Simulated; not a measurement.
Reactions of C₂H₄F₂O₂, SMILES `COC(O)(F)F`.

Isolated molecules relaxed with PBE0-D4/def2-TZVP; ΔE leaves out vibrations. CCSD(T)/CBS adds triple-zeta CCSD(T) − MP2 to the extrapolated MP2 energy (def2 sets, frozen cores). This one scheme is used for every species, atoms too. DFT in def2-TZVPP. B3LYP here is the variant with VWN-RPA as its local correlation; programs differ in this. No spin–orbit coupling; open shells (•) take unrestricted orbitals. Spin–orbit coupling would lower the free atoms: a little for C, F, O. One conformer a species, not always the lowest.

```csv
reaction,ωB97X-V (kJ/mol),B3LYP-D4 (kJ/mol)
`COC(O)(F)F` + H–F → `OC(F)(F)F` + CH₃OH,17,17
`COC(O)(F)F` + CH₄ → `COC(C)(O)F` + H–F,18,16
`COC(O)(F)F` + H₂ → `COC(F)F` + H₂O,-30,-37
`COC(O)(F)F` + NH₃ → `COC(N)(O)F` + H–F,4,2
`COC(O)(F)F` + CH₃NH₂ → `CNC(O)(F)F` + CH₃OH,1,0
`COC(O)(F)F` → 2 C• + 2 F• + 4 H• + 2 O•,3977,3941
`COC(O)(F)F` + NH₃ → `COC(N)(F)F` + H₂O,5,3
```

Problem. Give the CCSD(T)/CBS values in the same order. (Best estimate.)

Solution. The program gave: 25, 0, -42, -6, -2, 3967, -1 kJ/mol.

Largest T1 diagnostic: 0.011, for `COC(F)F`.

Wall times of runs on species here: PBE0-D4/def2-TZVP vibrational analysis (11 runs), 0.15 s to 2.6 min each. They ran on 2 to 4 threads of AMD EPYC 7R13 (where recorded), plus one NVIDIA H100 GPU for one of the runs. Some shared hosts and GPUs; development build.
